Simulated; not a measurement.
System: CHO2, charge 0, doublet. CHO2 (SMILES O=[C]O, doublet).
B3LYP-D3(BJ)/def2-TZVP minimum from the program:
```
C
O 1 1.1815
O 1 1.3236 2 130.78
H 3 0.9792 1 109.74 2 0.00
```
Charge 0, spin multiplicity 2.

Atomisation energy term by term, kcal/mol (programs: the program). UHF or UKS for unpaired electrons; spin-orbit terms are left out. Cores are frozen in correlated methods. Rows without X2C or -DK are non-relativistic. CBS(X,Y): correlation extrapolated as X^-3, Hartree-Fock from the larger set (Q,5: extrapolated as (X+1)exp(-9√X)). A bracket is a step between two methods taken in the basis named. '+ core + X2C': CCSD(T) terms for core correlation (cc-pwCVTZ) and scalar relativity (cc-pVTZ-DK). Where a partner has so few electrons that a lower coupled-cluster level is exact, that level stands in.

```
term                                                basis  kcal/mol
-----------------------  --------------------------------  --------
Hartree-Fock                         CBS(cc-pVQZ,cc-pV5Z)    246.34
CCSD correlation                     CBS(cc-pVQZ,cc-pV5Z)    134.15
(T)                                  CBS(cc-pVQZ,cc-pV5Z)     12.83
CCSDT(Q) - CCSD(T)                                cc-pVTZ      0.48
core correlation                                cc-pwCVTZ      1.57
scalar relativity                         X2C, cc-pVTZ-DK     -0.54
minus zero-point energy  B3LYP-D3(BJ)/def2-TZVP, harmonic    -12.83
sum: D0                                                       382.0
```

The step beyond CCSD(T) by other levels: CCSDT(Q) in cc-pVDZ 1.11 kcal/mol.
